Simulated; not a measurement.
## Zinc-blende CdTe: smallest direct gap on the k points sampled by level of theory

No measured gap is used here.

```json
[
 {"level (code)": "LDA+SOC", "value (eV)": "0.24", "cell (Å³/atom)": "34.01"},
 {"level (code)": "r²SCAN-D4", "value (eV)": "1.21", "cell (Å³/atom)": "34.80"},
 {"level (code)": "dielectric-dependent PBE hybrid", "value (eV)": "1.41", "cell (Å³/atom)": "34.01"},
 {"level (code)": "Hartree–Fock", "value (eV)": "…", "cell (Å³/atom)": "34.01"}
]
```

### Question
What belongs in the gaps?

### Answer

- Hartree–Fock, value (eV): 7.35

Computed values are for a static lattice. Spin–orbit coupling is included only where a level's name says +SOC; with heavier elements it mostly lowers gaps and can invert bands.  The dielectric-dependent PBE hybrid took an exact-exchange fraction of 0.115 (1/ε∞ as computed). Values are at the measured cell; r²SCAN-D4 at the level's own relaxed cell. Cutoffs and k meshes differ between the levels. The program's density-functional and Hartree–Fock values are scalar-relativistic unless marked +SOC, with PAW data made under PBE.
